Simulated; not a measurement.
Born–Oppenheimer molecular dynamics of FH + HO (4 atoms, charge -1, multiplicity 1). It goes on from the last frame of an earlier run, with new velocities.

Theory: RKS LDA/def2-SVP.

```json
{
  "ensemble": "NVT, Langevin thermostat",
  "time step": "0.5 fs",
  "steps asked": "250",
  "set temperature": "500 K",
  "friction": "0.005 /fs",
  "seed": "727236"
}
```

Frames 1 fs apart, positions in Å.

Velocities at 55.0 fs (Å/ps):

```
O -4.07 -0.83 6.43
H -10.68 16.73 3.25
F -1.44 -1.39 0.69
H 50.34 -0.93 19.01
```

```xyz
4
Properties=species:S:1:pos:R:3 time_fs=55.0 energy_less_start_eV=-0.022 T=436
O 0.242 0.658 -6.366
H 0.499 0.319 -5.502
F -0.157 -0.397 6.339
H -0.185 -0.566 5.365
4
Properties=species:S:1:pos:R:3 time_fs=56.0 energy_less_start_eV=-0.019 T=480
O 0.238 0.658 -6.360
H 0.490 0.334 -5.494
F -0.158 -0.398 6.340
H -0.133 -0.567 5.386
4
Properties=species:S:1:pos:R:3 time_fs=57.0 energy_less_start_eV=-0.021 T=490
O 0.234 0.658 -6.354
H 0.485 0.345 -5.475
F -0.160 -0.400 6.341
H -0.078 -0.570 5.404
4
Properties=species:S:1:pos:R:3 time_fs=58.0 energy_less_start_eV=-0.031 T=507
O 0.231 0.657 -6.348
H 0.482 0.352 -5.448
F -0.162 -0.402 6.343
H -0.022 -0.574 5.412
4
Properties=species:S:1:pos:R:3 time_fs=59.0 energy_less_start_eV=-0.029 T=487
O 0.227 0.656 -6.343
H 0.480 0.358 -5.419
F -0.165 -0.403 6.345
H 0.034 -0.579 5.415
4
Properties=species:S:1:pos:R:3 time_fs=60.0 energy_less_start_eV=-0.012 T=481
O 0.223 0.655 -6.338
H 0.476 0.361 -5.394
F -0.168 -0.404 6.348
H 0.089 -0.585 5.415
4
Properties=species:S:1:pos:R:3 time_fs=61.0 energy_less_start_eV=0.002 T=444
O 0.220 0.653 -6.331
H 0.468 0.367 -5.382
F -0.171 -0.405 6.350
H 0.144 -0.589 5.417
4
Properties=species:S:1:pos:R:3 time_fs=62.0 energy_less_start_eV=0.002 T=439
O 0.217 0.651 -6.323
H 0.459 0.376 -5.383
F -0.175 -0.407 6.351
H 0.194 -0.591 5.424
4
Properties=species:S:1:pos:R:3 time_fs=63.0 energy_less_start_eV=-0.008 T=457
O 0.214 0.649 -6.316
H 0.447 0.386 -5.395
F -0.178 -0.408 6.352
H 0.241 -0.590 5.445
4
Properties=species:S:1:pos:R:3 time_fs=64.0 energy_less_start_eV=0.001 T=436
O 0.212 0.645 -6.309
H 0.433 0.397 -5.411
F -0.181 -0.410 6.353
H 0.282 -0.589 5.477
4
Properties=species:S:1:pos:R:3 time_fs=65.0 energy_less_start_eV=0.019 T=379
O 0.210 0.643 -6.301
H 0.421 0.403 -5.417
F -0.184 -0.411 6.354
H 0.317 -0.585 5.515
4
Properties=species:S:1:pos:R:3 time_fs=66.0 energy_less_start_eV=0.006 T=374
O 0.208 0.641 -6.295
H 0.410 0.405 -5.403
F -0.185 -0.413 6.353
H 0.346 -0.581 5.554
```

Of the whole run (125 fs, mean temperature of the second half 453 K): A run of 0.12 ps of so small a system gives no equilibrium averages. Limits of this set-up: an anion without diffuse functions, the dipole of an ion depends on the origin.

The run took 59 s on 1 thread of Intel(R) Xeon(R) Platinum 8259CL CPU @ 2.50GHz (Skylake/Cascade Lake), with other jobs on the host, peak memory 0.092 GiB.
